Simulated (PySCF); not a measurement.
# [C3H6O]+: g tensor and hyperfine couplings

C3H6O (charge +1 and doublet state).
SMILES with atom numbers: `[CH2+:1][CH:2][CH2:3][OH:4]` (hydrogens: H5, H6 on C1; H7 on C2; H8, H9 on C3; H10 on O4)

Geometry (GFN2-xTB, Å), atoms numbered from 1 in this order:
```xyz
10
C3H6O angstrom
C      1.495    0.532    0.355
C      0.145    0.495    0.266
C     -0.576   -0.615   -0.359
O     -1.928   -0.613   -0.403
H      2.121   -0.254   -0.041
H      1.999    1.358    0.831
H     -0.442    1.314    0.670
H     -0.249   -1.596    0.076
H     -0.197   -0.784   -1.401
H     -2.360    0.167   -0.016
```

The hyperfine couplings belong to this conformer and change with its torsions.

Computed, not measured: PySCF, UKS B3LYP, pcH-1 on C H O, non-relativistic, mean-field spin-orbit, GIAO. Geometry: GFN2-xTB, one conformer, isolated ion. Couplings are sensitive to structure, and on GFN2-xTB geometries they can be far from those on DFT ones, by a factor of two or more for some ions and for spin on atoms past the first row. Stability of the SCF solution: not tested.

| Item | Value |
| --- | --- |
| g1, g2, g3 | 2.00214, 2.00409, 2.00643 |
| g_iso | 2.00422 |
| Form of g | rhombic: the two nearest values differ by 45 % of g3 − g1 |
| ⟨S²⟩ | 0.7557 (exact 0.7500) |
| α and β electrons | 16, 15 |
| HOMO–LUMO gap, α and β orbitals | 6.78, 2.52 eV |
| Total energy | -192.78676 Eh |

Hyperfine couplings atom by atom, in 10⁻⁴ cm⁻¹; T1 to T3 are the principal values of the dipolar part; ρ(0) is the spin density at the nucleus (1 × 10⁻⁴ cm⁻¹ = 2.998 MHz):

| atom | isotope | a_iso | T1 | T2 | T3 | Mulliken spin population | ρ(0) (bohr⁻³) |
| --- | --- | --- | --- | --- | --- | --- | --- |
| C1 | 13C | 8.6 | -10.9 | -10.5 | 21.4 | 0.39 | 0.0230 |
| C2 | 13C | -1.4 | -4.7 | -3.7 | 8.4 | 0.15 | -0.0038 |
| C3 | 13C | -11.8 | -4.7 | -3.0 | 7.7 | 0.00 | -0.0314 |
| O4 | 17O | -7.4 | -28.8 | 14.1 | 14.6 | 0.26 | 0.0367 |
| H5 | 1H | -8.4 | -4.4 | -1.3 | 5.7 | -0.02 | -0.0056 |
| H6 | 1H | -8.8 | -5.2 | -1.0 | 6.2 | -0.02 | -0.0059 |
| H7 | 1H | -3.7 | -1.9 | -1.3 | 3.2 | -0.01 | -0.0025 |
| H8 | 1H | 106.6 | -3.6 | -2.0 | 5.5 | 0.12 | 0.0715 |
| H9 | 1H | 112.3 | -3.6 | -2.0 | 5.6 | 0.13 | 0.0754 |
| H10 | 1H | -7.0 | -6.1 | -2.6 | 8.8 | -0.01 | -0.0047 |

Largest spin populations (Mulliken): C1 (+0.39), O4 (+0.26), C2 (+0.15) and H9 (+0.13).

The SMILES `[CH2+][CH]CO` draws the unpaired electron on C2, whose computed spin population is only +0.15.

Axes: g2 points within 1° of the C2–C3 bond.

Under fast tumbling the dipolar parts average out, and these isotropic splittings remain: 2 × 1H (H8/H9, I = 1/2, 3 lines) with 11.70 mT, 1 × 1H (H6, I = 1/2, 2 lines) with 0.94 mT, 1 × 1H (H5, I = 1/2, 2 lines) with 0.90 mT, 1 × 1H (H10, I = 1/2, 2 lines) with 0.75 mT and 1 × 1H (H7, I = 1/2, 2 lines) with 0.40 mT.

Nuclei that the bonding pattern makes equivalent are averaged, as if the motion that swaps them (rotation, inversion, ring flip) were fast. H5 and H6 aren't averaged: C1 is flat or nearly so (angle sum 360°), and its turn about the short C1–C2 bond (1.35 Å) is taken as slow.

The 17O coupling of O4 (-22.3 MHz) shows only in satellite lines or after enrichment, since that isotope makes up about 0.038 % of natural oxygen.

The 13C coupling of C3 (-35.3 MHz) shows only in satellite lines or after enrichment, since that isotope makes up about 1.07 % of natural carbon.

Examples of negative spin density at the nucleus (bohr⁻³): C3 (-0.0314), H6 (-0.0059) and H5 (-0.0056).

Time and hardware: the PySCF run behind this (10 atoms in its input) took 16 s on one thread of Arm Neoverse V1, with a peak memory of 0.56 GiB. The host was shared, so the time is rough.
